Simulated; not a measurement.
System: methanethiol, CH4S (charge 0, singlet). SMILES: SC
Geometry: optimised at B3LYP-D3(BJ)/def2-TZVP.

Wanted: atomisation energy, in kcal/mol. Conventions: frozen cores in correlated levels; no dispersion term unless named; spin-orbit terms left out; non-relativistic; atomisation electronic, to ground-state atoms; six Cartesian d functions in 6-31G* and its kin unless marked 5d; UHF or UKS for open shells. CBS(X,Y): correlation extrapolated as X^-3; Hartree-Fock from the larger set. Ab initio and DFT rows: single points at B3LYP-D3(BJ) geometries.

| species | coefficient | E at PBE/6-31G*, Eh | E at B3LYP/def2-TZVPD, Eh |
|---|---|---|---|
| CS (CH4S) | -1 | -438.44139 | -438.75194 |
| C atom | +1 | -37.78288 | -37.85953 |
| H atom | +4 | -0.49743 | -0.50215 |
| S atom | +1 | -397.91041 | -398.13302 |

Coupled cluster is a level with limits of its own, used here on species with T1 under 0.025 (0.045 for open shells) and stable references: CCSD(T)/CBS(cc-pV(T+d)Z,cc-pV(Q+d)Z). Value to compare with, CCSD(T)/CBS(cc-pV(T+d)Z,cc-pV(Q+d)Z): 474.5 kcal/mol. 1 Eh = 627.5095 kcal/mol.

Question: Work the quantity out at each level, and compare with CCSD(T)/CBS(cc-pV(T+d)Z,cc-pV(Q+d)Z).

Answer: 
- PBE/6-31G*: the sum of coefficient times E is 0.75838 Eh, or 475.89 kcal/mol. Result: 475.9 kcal/mol. Its difference against CCSD(T)/CBS(cc-pV(T+d)Z,cc-pV(Q+d)Z) is 1.4 kcal/mol.
- B3LYP/def2-TZVPD: the sum of coefficient times E is 0.75079 Eh, or 471.13 kcal/mol. Result: 471.1 kcal/mol. Its difference against CCSD(T)/CBS(cc-pV(T+d)Z,cc-pV(Q+d)Z) is -3.4 kcal/mol.
